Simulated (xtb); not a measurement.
xtb was given this input for O₂⁺ in a quartet state, which is an excited state (the ground state is a doublet), at a fixed, unrelaxed geometry:
```
$ xtb mol.xyz --gfn 1 --chrg 1 --uhf 3 --json

# file mol.xyz
2

O     -0.00000000    -0.00000000    -0.60495136
O      0.00000000     0.00000000     0.60495136
```

**Question.** What total energy does GFN1-xTB (xtb 6.7.1) give?

**Answer.** -8.166570 Ha
